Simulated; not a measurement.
Lewis adducts of Ga(F)3. Gas-phase values, no solvent. One relaxed conformer stands for each flexible species; it need not be the lowest. Strings in code marks are SMILES.

Quantity: electronic binding energy of the ligand (relaxed singlet parts, no counterpoise or zero-point term), in kcal/mol.

A: H2O: [Ga(F)3(H2O)]
B: CH3CN: [Ga(F)3(CH3CN)]
C: NH3: [Ga(F)3(NH3)]
D: CH3OH: [Ga(F)3(CH3OH)]
E: O(CH3)2: [Ga(F)3(O(CH3)2)]

**Question.** Rank these by electronic binding energy of the ligand (relaxed singlet parts, no counterpoise or zero-point term) (lowest first), as frozen-core CCSD(T)/cc-pVTZ // PBE-D3(BJ)/def2-SVP gives it.

**Answer.** A (29.2 kcal/mol), B (29.8 kcal/mol), D (32.5 kcal/mol), E (34.8 kcal/mol), C (41.7 kcal/mol)
